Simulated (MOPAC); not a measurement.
# [PO2]+ (SMILES O=[P+]=O): levels of theory compared

We compute a comparison of 5 runs (RM1, PM6, PM6-D3H4, PM6-ORG, PM7) of [PO2]+. 

The calculation is run with MOPAC 23.2.5.

4 further runs of the same task are left out: 1 that didn't finish, 3 set aside as unsound or not needed.

### 1 The system as given

[PO2]+: 3 atoms, total charge +1, spin state singlet. As SMILES, `O=[P+]=O`. Geometry: relaxed at GFN2-xTB.

Bond lengths: O1–P2 1.407 Å, P2–O3 1.408 Å. Angles: O1–P2–O3 179.9°.

### 2 Energy and gradient at RM1 (run 1)

run.mop reads:

```
1scf disp bonds gradients charge=1 rm1 aux(precision=9) threads=1


O      0.792290 1     1.025900 1     0.548180 1
P      0.000230 1    -0.000210 1     0.000340 1
O     -0.792520 1    -1.025690 1    -0.548520 1
```

Started as:

```sh
$ mopac run.mop
```

run.out:

```text
MOPAC v23.2.5
RM1 CALCULATION RESULTS
[...]
           Empirical Formula: O2 P  =     3 atoms
      MOLECULAR POINT GROUP   :   D*h
[...]
     SCF FIELD WAS ACHIEVED
[...]
                              SUM =        139.34897 KCAL/MOL = FINAL HEAT OF FORMATION
          TOTAL ENERGY            =       -749.66021 EV
          ELECTRONIC ENERGY       =      -1416.27906 EV
          CORE-CORE REPULSION     =        666.61885 EV
          COSMO AREA              =         72.91 SQUARE ANGSTROMS
          COSMO VOLUME            =         54.93 CUBIC ANGSTROMS
          GRADIENT NORM           =        197.14008          =       113.81888 PER ATOM
          IONIZATION POTENTIAL    =         19.498562 EV
          HOMO LUMO ENERGIES (EV) =        -19.499 -6.984
          NO. OF FILLED LEVELS    =          8
          MOLECULAR WEIGHT        =         62.9726         POINT GROUP:  D*h
[...]
                             CARTESIAN COORDINATES
   1    O        0.792290000     1.025900000     0.548180000
   2    P        0.000230000    -0.000210000     0.000340000
   3    O       -0.792520000    -1.025690000    -0.548520000
           Empirical Formula: O2 P  =     3 atoms
      MOLECULAR POINT GROUP   :   D*h
[...]
              NET ATOMIC CHARGES AND DIPOLE CONTRIBUTIONS
  ATOM NO.   TYPE          CHARGE      No. of ELECS.   s-Pop       p-Pop
    1          O          -0.636037        6.6360     1.94038     4.69565
    2          P           2.272077        2.7279     1.07086     1.65706
    3          O          -0.636040        6.6360     1.94045     4.69559
 DIPOLE           X         Y         Z       TOTAL
 POINT-CHG.     0.003    -0.003     0.004     0.006
 HYBRID         0.000     0.000     0.000     0.000
 SUM            0.003    -0.002     0.005     0.006
[...]
 * JOB ENDED NORMALLY *
[...]
```

Run time: 0.02 s. Hardware: 1 thread of Arm Neoverse V2, shared host.

### 3 Energy and forces at PM6 (run 2)

run.mop reads:

```
1SCF BONDS CHARGE=1 GRADIENTS DISP PM6 AUX(PRECISION=9) THREADS=1
O2P charge 1

O 0.792290 1 1.025900 1 0.548180 1
P 0.000230 1 -0.000210 1 0.000340 1
O -0.792520 1 -1.025690 1 -0.548520 1
```

Started as:

```sh
$ mopac run.mop
```

run.out:

```text
MOPAC v23.2.5
PM6 CALCULATION RESULTS
[...]
           Empirical Formula: O2 P  =     3 atoms
      MOLECULAR POINT GROUP   :   D*h
[...]
     SCF FIELD WAS ACHIEVED
[...]
                              SUM =        127.20306 KCAL/MOL = FINAL HEAT OF FORMATION
          TOTAL ENERGY            =       -716.84879 EV
          ELECTRONIC ENERGY       =      -1343.23884 EV
          CORE-CORE REPULSION     =        626.39005 EV
          COSMO AREA              =         72.91 SQUARE ANGSTROMS
          COSMO VOLUME            =         54.93 CUBIC ANGSTROMS
          GRADIENT NORM           =          3.38750          =       1.95578 PER ATOM
          IONIZATION POTENTIAL    =         19.976637 EV
          HOMO LUMO ENERGIES (EV) =        -19.977 -6.741
          NO. OF FILLED LEVELS    =          8
          MOLECULAR WEIGHT        =         62.9726         POINT GROUP:  D*h
[...]
              NET ATOMIC CHARGES AND DIPOLE CONTRIBUTIONS
  ATOM NO.   TYPE          CHARGE      No. of ELECS.   s-Pop       p-Pop       d-Pop
    1          O          -0.318924        6.3189     1.87081     4.44811
    2          P           1.637964        3.3620     1.05436     2.22741     0.08027
    3          O          -0.319040        6.3190     1.87095     4.44809
 DIPOLE           X         Y         Z       TOTAL
 POINT-CHG.     0.002    -0.001     0.003     0.004
 HYBRID         0.000    -0.000     0.001     0.001
 SUM            0.003    -0.002     0.004     0.005
[...]
 * JOB ENDED NORMALLY *
[...]
```

Run time: 0.02 s. Hardware: 1 thread of Arm Neoverse V2, shared host.

Runs 3 to 4 aren't shown in full; the table further down has their settings and results.

### 4 Energy and forces at PM7 (run 5)

o2p.mop reads:

```
GRADIENTS CHARGE=1 DISP 1SCF BONDS PM7 AUX(PRECISION=6) T=10M THREADS=1
O2P gradient

O 0.792290 1 1.025900 1 0.548180 1
P 0.000230 1 -0.000210 1 0.000340 1
O -0.792520 1 -1.025690 1 -0.548520 1
```

Started as:

```sh
$ mopac o2p.mop
```

o2p.out:

```text
MOPAC v23.2.5
PM7 CALCULATION RESULTS
[...]
           Empirical Formula: O2 P  =     3 atoms
      MOLECULAR POINT GROUP   :   D*h
[...]
     SCF FIELD WAS ACHIEVED
[...]
                              SUM =         91.44035 KCAL/MOL = FINAL HEAT OF FORMATION
          TOTAL ENERGY            =       -758.87940 EV
          ELECTRONIC ENERGY       =      -1248.57197 EV
          CORE-CORE REPULSION     =        489.69257 EV
          COSMO AREA              =         72.91 SQUARE ANGSTROMS
          COSMO VOLUME            =         54.93 CUBIC ANGSTROMS
          GRADIENT NORM           =         52.54647          =       30.33772 PER ATOM
          IONIZATION POTENTIAL    =         18.248014 EV
          HOMO LUMO ENERGIES (EV) =        -18.248 -6.140
          NO. OF FILLED LEVELS    =          8
          MOLECULAR WEIGHT        =         62.9726         POINT GROUP:  D*h
[...]
              NET ATOMIC CHARGES AND DIPOLE CONTRIBUTIONS
  ATOM NO.   TYPE          CHARGE      No. of ELECS.   s-Pop       p-Pop       d-Pop
    1          O           0.057738        5.9423     1.87743     4.06483
    2          P           0.884686        4.1153     1.74662     2.26106     0.10763
    3          O           0.057576        5.9424     1.87753     4.06489
 DIPOLE           X         Y         Z       TOTAL
 POINT-CHG.     0.001     0.000     0.001     0.002
 HYBRID         0.000    -0.000     0.000     0.001
 SUM            0.002    -0.000     0.002     0.002
[...]
 * JOB ENDED NORMALLY *
[...]
```

Wall time 0.02 s (1 thread of Arm Neoverse V2, shared host).

### 5 Overview of the runs

```csv
run,level,heat of formation (kcal/mol),HOMO energy (eV),LUMO energy (eV),HOMO–LUMO gap (eV),wall time
1,RM1,139.35,-19.50,-6.98,12.51,0.02 s
2,PM6,127.20,-19.98,-6.74,13.24,0.02 s
3,PM6-D3H4,127.18,-19.98,-6.74,13.24,0.04 s
4,PM6-ORG,125.29,-20.27,-7.37,12.90,0.04 s
5,PM7,91.44,-18.25,-6.14,12.11,0.02 s
```

### 6 Results

| quantity | value |
| --- | --- |
| run 5: total energy | -27.88830 Eh |
| run 5: HOMO energy | -18.25 eV |
| run 5: LUMO energy | -6.14 eV |
| run 5: HOMO–LUMO gap | 12.11 eV |
| run 5: dispersion energy | -0.10 kJ/mol |
| run 5: heat of formation at this unrelaxed shape | 91.4 kcal/mol |
| run 5: largest force on an atom | 1.624 eV/Å |

What this shows: The HOMO–LUMO gap runs from 12.11 eV (PM7) to 13.24 eV (PM6). Force-field and semi-empirical energies have zeros of their own, so their totals don't compare. All runs together took 0.14 s, the longest 0.04 s.
